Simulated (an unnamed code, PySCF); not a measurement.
System: CH9N3Si, charge 0, multiplicity 1. SMILES: [Si](N)(N)(C)N
Structure (B3LYP-D3(BJ)/def2-TZVP (unnamed code) minimum search):
```xyz
14

Si    -0.0256     0.0040     0.0062
C      1.7285    -0.4524    -0.4638
N     -0.3742    -0.9184     1.4226
N     -0.9506    -0.1876    -1.4382
N     -0.3696     1.6165     0.4874
H      2.0719     0.1462    -1.3094
H      2.4105    -0.2831     0.3714
H      1.8104    -1.5053    -0.7493
H     -1.2672    -0.8307     1.8825
H     -0.0002    -1.8475     1.5325
H     -1.9374     0.0191    -1.4442
H     -0.7306    -0.9215    -2.0926
H     -0.0948     1.9508     1.3963
H     -0.4151     2.3569    -0.1931
```
Charge 0, spin multiplicity 1.


Property: enthalpy of formation at 298 K (from the atomisation energy, B3LYP-D3(BJ)/def2-TZVP harmonic zero-point and thermal terms from the unnamed code, and the atoms' enthalpies of formation in the G2/97 table, which holds older values for B and Si; no spin-orbit terms, and no core term in the frozen-core levels), in eV. Correlated levels leave the core frozen unless marked. Open shells are spin-unrestricted. No spin-orbit coupling. Non-relativistic. The coupled-cluster limit lacks core correlation, which all-electron functionals hold. CBS(X,Y): correlation extrapolated as X^-3; Hartree-Fock from the larger set. [CCSD(T)-MP2]/basis is that difference in the basis named.

| level | program | enthalpy of formation at 298 K (eV) | minus last row |
|---|---|---|---|
| HF/6-31G | unnamed code | 16.96 | 20.43 |
| HF/aug-cc-pV(T+d)Z | unnamed code | 12.43 | 15.90 |
| PBE-D4/def2-TZVPD | unnamed code + dftd4 | -4.09 | -0.62 |
| BLYP/def2-TZVPD | unnamed code | -2.83 | 0.64 |
| TPSSh-D4/def2-TZVPD | PySCF + dftd4 | -3.40 | 0.07 |
| TPSSh/def2-TZVPD | PySCF | -3.03 | 0.44 |
| r2SCANh/def2-TZVPD | unnamed code | -2.62 | 0.85 |
| M06-2X/def2-TZVPD | PySCF | -3.30 | 0.17 |
| B2PLYP-D3(BJ)/def2-TZVPD | unnamed code + dftd3 | -2.88 | 0.59 |
| MP2/STO-3G | unnamed code | 3.02 | 6.49 |
| MP2/cc-pV(D+d)Z | unnamed code | 1.68 | 5.15 |
| CCSD/6-31G | unnamed code | 7.39 | 10.86 |
| CCSD/6-31G* | unnamed code | 3.84 | 7.31 |
| CCSD(T)/cc-pwCVTZ | unnamed code | -1.78 | 1.69 |
| RI-MP2/CBS(cc-pV(T+d)Z,cc-pV(Q+d)Z)+[CCSD(T)-MP2]/cc-pV(T+d)Z | unnamed code | -3.47 | 0.00 |
